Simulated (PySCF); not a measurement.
# Frontier levels across methods

C5H4S.
Numbering: `[CH:1]#[C:2]/[CH:3]=[CH:4]/[CH:5]=[S:6]` (hydrogens: H7 on C1; H8 on C3; H9 on C4; H10 on C5)

Geometry (PBE0-D3(BJ)/def2-SVP, Å), atoms numbered from 1 in this order:
```xyz
10
C5H4S angstrom
C      2.866   -0.354    0.006
C      1.659   -0.493   -0.017
C      0.259   -0.678   -0.052
C     -0.648    0.279    0.272
C     -2.064    0.027    0.218
S     -3.218    1.111    0.598
H      3.933   -0.224    0.029
H     -0.101   -1.668   -0.363
H     -0.320    1.274    0.586
H     -2.346   -0.989   -0.106
```

Basis pcSseg-2 throughout (PySCF), one geometry. Geometry: PBE0-D3(BJ)/def2-SVP, one conformer, isolated molecule.

**Question.** How do the orbital energies, the gap and the dipole change with the method?

**Answer.** 
```json
{"method": "BLYP", "kind": "GGA", "HOMO (eV)": "-5.20", "LUMO (eV)": "-3.73", "gap (eV)": "1.47", "μ (D)": "3.16", "SCF cycles": "17"}
{"method": "B97-D", "kind": "GGA", "HOMO (eV)": "-5.33", "LUMO (eV)": "-3.81", "gap (eV)": "1.52", "μ (D)": "3.24", "SCF cycles": "17"}
{"method": "OPBE", "kind": "GGA", "HOMO (eV)": "-5.36", "LUMO (eV)": "-3.88", "gap (eV)": "1.48", "μ (D)": "3.23", "SCF cycles": "18"}
{"method": "PBE", "kind": "GGA", "HOMO (eV)": "-5.37", "LUMO (eV)": "-3.91", "gap (eV)": "1.46", "μ (D)": "3.17", "SCF cycles": "17"}
{"method": "KT3", "kind": "GGA", "HOMO (eV)": "-5.44", "LUMO (eV)": "-3.87", "gap (eV)": "1.57", "μ (D)": "3.24", "SCF cycles": "16"}
{"method": "KT2", "kind": "GGA", "HOMO (eV)": "-5.44", "LUMO (eV)": "-3.88", "gap (eV)": "1.56", "μ (D)": "3.26", "SCF cycles": "18"}
{"method": "BP86", "kind": "GGA", "HOMO (eV)": "-5.46", "LUMO (eV)": "-3.99", "gap (eV)": "1.47", "μ (D)": "3.20", "SCF cycles": "16"}
{"method": "LDA", "kind": "LDA", "HOMO (eV)": "-5.50", "LUMO (eV)": "-4.12", "gap (eV)": "1.38", "μ (D)": "3.13", "SCF cycles": "17"}
{"method": "B97-2", "kind": "global hybrid", "HOMO (eV)": "-6.37", "LUMO (eV)": "-3.20", "gap (eV)": "3.17", "μ (D)": "3.20", "SCF cycles": "15"}
{"method": "B3LYP", "kind": "global hybrid", "HOMO (eV)": "-6.37", "LUMO (eV)": "-3.31", "gap (eV)": "3.06", "μ (D)": "3.14", "SCF cycles": "15"}
{"method": "PBE0", "kind": "global hybrid", "HOMO (eV)": "-6.63", "LUMO (eV)": "-3.18", "gap (eV)": "3.45", "μ (D)": "3.15", "SCF cycles": "16"}
{"method": "mPW1PW91", "kind": "global hybrid", "HOMO (eV)": "-6.65", "LUMO (eV)": "-3.19", "gap (eV)": "3.46", "μ (D)": "3.16", "SCF cycles": "16"}
{"method": "BHandHLYP", "kind": "global hybrid", "HOMO (eV)": "-7.74", "LUMO (eV)": "-2.23", "gap (eV)": "5.51", "μ (D)": "3.16", "SCF cycles": "13"}
{"method": "CAM-B3LYP", "kind": "range-separated hybrid", "HOMO (eV)": "-8.00", "LUMO (eV)": "-2.15", "gap (eV)": "5.84", "μ (D)": "3.02", "SCF cycles": "14"}
{"method": "wB97X-D", "kind": "range-separated hybrid", "HOMO (eV)": "-8.52", "LUMO (eV)": "-1.56", "gap (eV)": "6.96", "μ (D)": "3.10", "SCF cycles": "16"}
{"method": "HF", "kind": "Hartree–Fock", "HOMO (eV)": "-9.21", "LUMO (eV)": "0.19", "gap (eV)": "9.41", "μ (D)": "3.39", "SCF cycles": "14"}
{"method": "LC-wPBE", "kind": "range-separated hybrid", "HOMO (eV)": "-9.44", "LUMO (eV)": "-1.21", "gap (eV)": "8.23", "μ (D)": "2.92", "SCF cycles": "16"}
```

The HOMO spans 4.23 eV, from BLYP down to LC-wPBE, and the gap runs from 1.38 eV (LDA) to 9.41 eV (HF). Over the methods BLYP (0 %), B97-D (0 %), OPBE (0 %), PBE (0 %), KT3 (0 %), KT2 (0 %), BP86 (0 %), LDA (0 %), B97-2 (21 %), B3LYP (20 %), PBE0 (25 %), mPW1PW91 (25 %), BHandHLYP (50 %), HF (100 %), a straight line through the gap against the share of exact exchange rises by 0.79 eV for each 10 % (correlation coefficient 1.000). The dipole ranges from 2.92 D (LC-wPBE) to 3.39 D (HF). This basis has no diffuse functions.

The vertical ΔSCF ionisation energy at CAM-B3LYP/def2-SVPD is 8.55 eV; −ε(HOMO) comes closest to it with wB97X-D (8.52 eV).

Time and hardware: 16 timed runs behind this (inputs of 10 atoms) took 16 to 87 s of wall time each (median 38 s), on one thread (processor not recorded). For example: HF/pcSseg-2 NMR shielding, 16 s; PBE0/pcSseg-2 NMR shielding, 32 s; LDA/pcSseg-2 NMR shielding, 36 s; BLYP/pcSseg-2 NMR shielding, 42 s; OPBE/pcSseg-2 NMR shielding, 44 s; TDDFT CAM-B3LYP/def2-SVPD, 87 s. Each time covers all that its run computed.
